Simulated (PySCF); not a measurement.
# Si2H6O (disiloxane): revPBE/cc-pVDZ

Aim: the energy change on altering one bond length of Si2H6O (disiloxane) at revPBE/cc-pVDZ, from 2 runs. 

The results are computed with PySCF 2.14.0.

1 further run of the same task is left out (set aside as unsound or not needed).

## (1) Starting point

The species is Si2H6O (9 atoms), meant as a singlet with charge 0. As SMILES, `[SiH3]O[SiH3]`. The shape is that of a PBE0-D4/def2-TZVP optimisation.

Bond lengths: Si1–O2 1.634 Å, O2–Si3 1.634 Å, Si1–H4 1.487 Å, Si1–H5 1.483 Å, Si1–H6 1.487 Å, Si3–H7 1.483 Å, Si3–H8 1.486 Å, Si3–H9 1.487 Å. Some angles: Si1–O2–Si3 147.2°, O2–Si1–H4 110.2°, O2–Si1–H5 108.3°, O2–Si1–H6 110.2°, O2–Si3–H7 108.3°, O2–Si3–H8 110.2°, O2–Si3–H9 110.2°, H4–Si1–H5 109.6°, H4–Si1–H6 109.0°, H5–Si1–H6 109.6°.

## (2) A single-point energy at revPBE/cc-pVDZ

File calc.py:

```python
# [SiH3]O[SiH3]
from pyscf import gto, dft

mol = gto.M(
    atom=[
    ('Si', (-0.710290, 1.052660, -0.919520)),
    ('O', (0.425550, 0.090990, -0.245380)),
    ('Si', (0.775570, -1.038810, 0.881750)),
    ('H', (-1.787270, 0.226580, -1.525660)),
    ('H', (-0.060640, 1.872420, -1.970220)),
    ('H', (-1.306170, 1.942760, 0.111330)),
    ('H', (2.224270, -1.343130, 0.800010)),
    ('H', (-0.009310, -2.275600, 0.628780)),
    ('H', (0.448290, -0.527870, 2.238910)),
],
    charge=0,
    verbose=3,
    max_memory=1860,
    basis='cc-pvdz',
)

myscf = dft.RKS(mol)
myscf.xc = 'revpbe'
myscf.grids.level = 5
myscf.conv_tol = 1e-10
myscf.kernel()
if not myscf.converged:
    myscf = myscf.newton().run(myscf.mo_coeff, myscf.mo_occ)

etot = myscf.e_tot
print(f'total energy: {etot:.8f} hartree')
```

The run is started by

```sh
$ OMP_NUM_THREADS=1 python calc.py
```

Output:

```text
converged SCF energy = -657.701389049554
total energy: -657.70138905 hartree
```

Run time: 20 s. Hardware: 1 thread of AMD EPYC 7R43 (Zen 3), shared host; peak memory 0.4 GiB.

## (3) The distorted shape at the same level

File geometry.xyz:

```xyz
9
H6OSi2
Si    -0.880661     1.196907    -1.020638
O      0.425550     0.090990    -0.245380
Si     0.775570    -1.038810     0.881750
H     -1.957641     0.370827    -1.626778
H     -0.231011     2.016667    -2.071338
H     -1.476541     2.087007     0.010212
H      2.224270    -1.343130     0.800010
H     -0.009310    -2.275600     0.628780
H      0.448290    -0.527870     2.238910
```

File input.py:

```python
from pyscf import gto, dft

molecule = gto.M(
    atom='geometry.xyz',
    max_memory=1860,
    charge=0,
    basis='cc-pvdz',
    verbose=3,
)

mf = dft.RKS(molecule)
mf.xc = 'revpbe'
mf.conv_tol = 1e-10
mf.grids.level = 5
mf.kernel()
if not mf.converged:
    mf = mf.newton().run(mf.mo_coeff, mf.mo_occ)

e_tot = mf.e_tot
print('E(%s) = %.9f' % ('REVPBE', e_tot))
```

The run is started by

```sh
$ OMP_NUM_THREADS=1 python input.py
```

Output:

```text
converged SCF energy = -657.691481031977
E(REVPBE) = -657.691481032
```

Wall time 19 s (1 thread of AMD EPYC 7R43 (Zen 3), shared host); peak memory 0.4 GiB.

## (4) Results

At revPBE/cc-pVDZ:

| quantity | value |
| --- | --- |
| first shape: total energy | -657.70139 Eh |
| first shape: dipole moment | 0.31 D |
| first shape: HOMO energy | -7.08 eV |
| first shape: LUMO energy | -0.56 eV |
| first shape: HOMO–LUMO gap | 6.53 eV |
| distorted shape: total energy | -657.69148 Eh |
| distorted shape: dipole moment | 1.49 D |
| distorted shape: HOMO energy | -6.64 eV |
| distorted shape: LUMO energy | -1.24 eV |
| distorted shape: HOMO–LUMO gap | 5.40 eV |
| energy change with the Si1–O2 bond stretched from 1.634 to 1.879 Å | 0.270 eV |

**Reading.** With the Si1–O2 bond stretched from 1.634 to 1.879 Å the energy rises by 0.27 eV (26.0 kJ/mol). The first shape isn't relaxed at this level, so the change isn't measured from a minimum. Mulliken charges (first shape) run from -0.42 on O2 to +0.41 on Si1.
